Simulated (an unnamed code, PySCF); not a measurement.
Breaking the Na1–F2 bond in NaF (multiplicity 1 held). Energies count from the point at 1.927 Å.


R- and RO- levels are restricted; in cc, def2 and unpolarised 6-31G sets they are followed outwards from rest. Unrestricted levels (U-) break spin symmetry where that is lower. Left out are points that failed, MP2 points that dive below the minimum, coupled-cluster points behind a jump of the amplitudes or a sharp parting from full CI or MRCI, small-basis points behind a change of solution, and semi-empirical points at long bonds. Curves can end on different states.

Frozen-core correlation. Rows in 6-31G* carry no dispersion term and start afresh at each structure (6-31G* with six Cartesian d functions).

Codes used: unnamed code (Gaussian orbitals); PySCF for 6-31G* rows.

Energies in kcal/mol.

```
R (Å)  R-HF/6-31G*  R-wB97X-V/def2-TZVPPD  U-MP2/def2-TZVPPD  U-SCS-MP2/def2-TZVPPD  R-CCSD/def2-TZVPPD
-----  -----------  ---------------------  -----------------  ---------------------  ------------------
1.542         35.9                   39.9               43.1                   42.8                41.9
1.734          4.4                    7.3                8.4                    8.3                 7.9
1.927          0.0                    0.0                0.0                    0.0                 0.0
2.120          5.6                    3.0                2.3                    2.4                 2.8
2.312         14.8                   10.0                8.5                    8.7                 9.4
2.601         30.4                   22.3               20.1                   20.4                21.4
2.891         45.7                   34.1               31.6                   32.0                33.1
3.372         68.5                   51.0               48.2                   48.6                49.8
3.854         86.3                   64.2               61.3                   61.8                62.9
4.432        101.1                   76.4              117.4                  113.5                74.9
5.203        114.3                   88.3              118.1                  114.2                86.7
6.166        126.3                   98.8              118.2                  114.3                97.0
7.708     left out                  109.6              118.3                  114.3               107.9
```

Doubts at one or more of the structures used: a restricted determinant that unrestricted orbitals would lower (R-HF/6-31G*, R-wB97X-V/def2-TZVPPD, R-CCSD/def2-TZVPPD); a spin-contaminated determinant (U-MP2/def2-TZVPPD, U-SCS-MP2/def2-TZVPPD).

The unnamed code is a quantum-chemistry and plane-wave program.
